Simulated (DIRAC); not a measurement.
# M05/dyall-v3z (DC-SSSS, uncontracted yes) run of PS+

What is the energy difference between two shapes of PS+ at M05/dyall-v3z (DC-SSSS, uncontracted yes)? 

The results are computed with DIRAC 26.1 (patched).

20 further runs of the same task are left out: 20 set aside as unsound or not needed.

### 1 Starting point

PS+: 2 atoms, total charge +1, spin state singlet. Geometry: optimised at PBE0/X2C-SO.

Bond lengths: P1–S2 1.817 Å.

### 2 A single-point energy at M05/dyall-v3z (DC-SSSS, uncontracted yes)

PS.xyz

```xyz
2

P       0.00000000      0.00000000      0.00000000
S       0.00000000      0.00000000      1.81725224
```

scf.inp

```
# DIRAC input
**DIRAC
.TITLE
 PS
.WAVE FUNCTION
.PROPERTIES
**HAMILTONIAN
.DOSSSS
.DFTAUTO
M05
**INTEGRALS
*READIN
.UNCONTRACT
**WAVE FUNCTION
.SCF
**PROPERTIES
.DIPOLE
**MOLECULE
*BASIS
.DEFAULT
dyall.v3z
*CHARGE
.CHARGE
 1
*END OF
```

Run with:

```console
$ pam --inp=scf.inp --mol=PS.xyz --noarch --mw=163 --aw=368
```

Standard output:

```text
[...]
   for large components
[...]
 Ordinary (field-free non-relativistic) Hamiltonian integrals not calculated.
[...]
Full group is:  C(oo,v)
Represented as: C2v
[...]
* Using the automatic differentiation xc functional:
[...]
   Total charge of atoms =  31
[...]
 * Number of fermion irreps: 1
[...]
It.    1    -361.3796899825      0.00D+00  0.00D+00  0.00D+00               0.14995800s   Atom. scrpot
[...]
It.   14    -741.2829574788     -1.61D-11 -1.06D-07  5.50D-08   DIIS   9    9.59400000s   LL SL SS
[...]
* Convergence after   14 iterations.
[...]
                                   TOTAL ENERGY
                                   ------------
   Charge of molecule : 1
   Electronic energy                        :    -811.17008032012382
   Other contributions to the total energy
   Nuclear repulsion energy                 :      69.88712284132885
[...]
   Total energy                             :    -741.28295747879497
[...]
  * Closed shell, f = 1.0000
    -89.5531204082  ( 2)       -77.7221285484  ( 2)        -8.3969075979  ( 2)        -7.0238917293  ( 2)        -6.2936708951  ( 2)
     -6.2468614154  ( 2)        -5.1292842211  ( 2)        -5.0928639107  ( 2)        -1.0849070899  ( 2)        -0.8213679479  ( 2)
     -0.6217743105  ( 2)        -0.6198694897  ( 2)
  * Virtual eigenvalues, f = 0.0000
[...]
  * Closed shell, f = 1.0000
     -6.2471998805  ( 2)        -5.0971588302  ( 2)        -0.6197819009  ( 2)
  * Virtual eigenvalues, f = 0.0000
     -0.3768791399  ( 2)        -0.0667932777  ( 2)        -0.0175449831  ( 2)         0.0200311743  ( 2)         0.0396915531  ( 2)
      0.1641285044  ( 2)         0.3815942664  ( 2)         0.7526363002  ( 2)         0.8818723547  ( 2)         0.8998510492  ( 2)
[...]
* HOMO - LUMO gap:
    E(LUMO) :    -0.37865691 au (symmetry E1 )
  - E(HOMO) :    -0.61978190 au (symmetry E1 )
  ------------------------------------------
    gap     :     0.24112499 au
[...]
* Dipole moment:
          Electronic               Nuclear                  Total
          contribution             contribution             contribution
----------------------------------------------------------------------------
x         0.00000000 Debye         0.00000000 Debye         0.00000000 Debye
y         0.00000000 Debye         0.00000000 Debye         0.00000000 Debye
z        -3.52662250 Debye         2.21858271 Debye        -1.30803980 Debye
----------------------------------------------------------------------------
[...]
```

It took 2.7 min on 1 thread of Arm Neoverse V1, shared host; peak memory 0.082 GiB.

### 3 The distorted shape at the same level

mol.xyz

```xyz
2

P         0.014078        0.026759        0.010034
S        -0.041633       -0.024651        1.810499
```

dft.inp

```
**DIRAC
.WAVE FUNCTION
.PROPERTIES
**HAMILTONIAN
.DOSSSS
.DFTAUTO
M05
**INTEGRALS
*READIN
.UNCONTRACT
**WAVE FUNCTION
.SCF
**PROPERTIES
.DIPOLE
**MOLECULE
*BASIS
.DEFAULT
dyall.v3z
*CHARGE
.CHARGE
 1
*SYMMETRY
.NOSYM
*END OF
```

Run with:

```console
$ pam --inp=dft.inp --mol=mol.xyz --noarch --mw=163 --aw=368
```

Standard output:

```text
[...]
   for large components
[...]
 Ordinary (field-free non-relativistic) Hamiltonian integrals not calculated.
[...]
* Using the automatic differentiation xc functional:
[...]
   Total charge of atoms =  31
[...]
 * Number of fermion irreps: 1
[...]
It.    1    -360.9102329020      0.00D+00  0.00D+00  0.00D+00               0.45739603s   Atom. scrpot
[...]
It.   15    -741.2823521845      5.71D-11 -1.11D-07  2.76D-08   DIIS   9   38.38700000s   LL SL SS
[...]
* Convergence after   15 iterations.
[...]
                                   TOTAL ENERGY
                                   ------------
   Charge of molecule : 1
   Electronic energy                        :    -811.75865003639819
   Other contributions to the total energy
   Nuclear repulsion energy                 :      70.47629785190051
[...]
   Total energy                             :    -741.28235218449765
[...]
  * Closed shell, f = 1.0000
    -89.5523239352  ( 2)       -77.7199450772  ( 2)        -8.3967671987  ( 2)        -7.0224082862  ( 2)        -6.2934777369  ( 2)
     -6.2470048190  ( 2)        -6.2466820080  ( 2)        -5.1277521517  ( 2)        -5.0956173234  ( 2)        -5.0913611707  ( 2)
     -1.0886800113  ( 2)        -0.8201207970  ( 2)        -0.6243133800  ( 2)        -0.6223970895  ( 2)        -0.6201429916  ( 2)
  * Virtual eigenvalues, f = 0.0000
[...]
* HOMO - LUMO gap:
    E(LUMO) :    -0.37705044 au (symmetry E1 )
  - E(HOMO) :    -0.62014299 au (symmetry E1 )
  ------------------------------------------
    gap     :     0.24309256 au
[...]
* Dipole moment:
          Electronic               Nuclear                  Total
          contribution             contribution             contribution
----------------------------------------------------------------------------
x         2.15630309 Debye        -2.18525641 Debye        -0.02895332 Debye
y         0.00593919 Debye         0.03347353 Debye         0.03941272 Debye
z      -136.69204830 Debye       139.86208760 Debye         3.17003930 Debye
----------------------------------------------------------------------------
[...]
```

It took 13 min on 1 thread of Arm Neoverse V1, shared host; peak memory 0.12 GiB.

### 4 What came out

Level: M05/dyall-v3z (DC-SSSS, uncontracted yes).

```
                              quantity          value
             first shape: total energy  -741.28296 Eh
              first shape: HOMO energy      -16.87 eV
              first shape: LUMO energy      -10.30 eV
            first shape: HOMO–LUMO gap        6.56 eV
         distorted shape: total energy  -741.28235 Eh
          distorted shape: HOMO energy      -16.87 eV
          distorted shape: LUMO energy      -10.26 eV
        distorted shape: HOMO–LUMO gap        6.61 eV
energy change with the atoms displaced       0.016 eV
```

With the atoms displaced the energy rises by 0.02 eV (0.4 kcal/mol). The first shape isn't relaxed at this level, so the change isn't measured from a minimum.
